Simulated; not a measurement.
Input file:

```yaml
crystal:
  periodic: [false, false, false]
  atoms:
    - {symbol: Br, position_ang: [-2.119609, 0.369878, 0.000000]}
    - {symbol: H, position_ang: [-0.451609, 0.369878, 0.000000]}
    - {symbol: Si, position_ang: [1.087391, 0.369878, 0.000000]}
    - {symbol: H, position_ang: [1.483826, -1.109635, 0.000000]}
basis:
  gaussian: {orbitals: STO-3G}
magnetization: {spin_polarized: false, initial_magnetization: 1}
correlation: {method: ccsdtq, electrons: outside_noble_gas}
accuracy: high
multiplicity: 3
```

```sh
$ dft run in.yaml --threads 1 --pin off --events-out ev --progress --plain --max-ram 2393MiB
```

(1) How does this run end?

Answers

(1) Refused. The input was made wrong on purpose (unknown input key), so the run isn't a sound calculation of what was asked.
```
Error: YAML parse error: error: line 13 column 1: unknown field `multiplicity`, expected one of crystal, accuracy, basis, kpoints, hamiltonian, magnetization, projection, total_charge, correlation, batch, efield, external_charges, scf, relax, neb, saddle, md, ramp, phonons, dielectric, real_time, elastic, magnetic_configurations, gw, evaluate, workflow, output, checkpoint, execution
  --> <input>:13:1
   |
11 | correlation: {method: ccsdtq, electrons: outside_noble_gas}
12 | accuracy: high
13 | multiplicity: 3
   | ^ unknown field `multiplicity`, expected one of crystal, accuracy, basis, kpoints, hamiltonian, magnetization, projection, total_charge, correlation, batch, efield, external_charges, scf, relax, neb, saddle, md, ramp, phonons, dielectric, real_time, elastic, magnetic_configurations, gw, evaluate, workflow, output, checkpoint, execution
```

Time and hardware: the CCSDTQ/STO-3G run behind this (4 atoms in its input) lasted 0.03 s of wall time on one thread of Arm Neoverse V2. The host was shared, and the program was a development build.
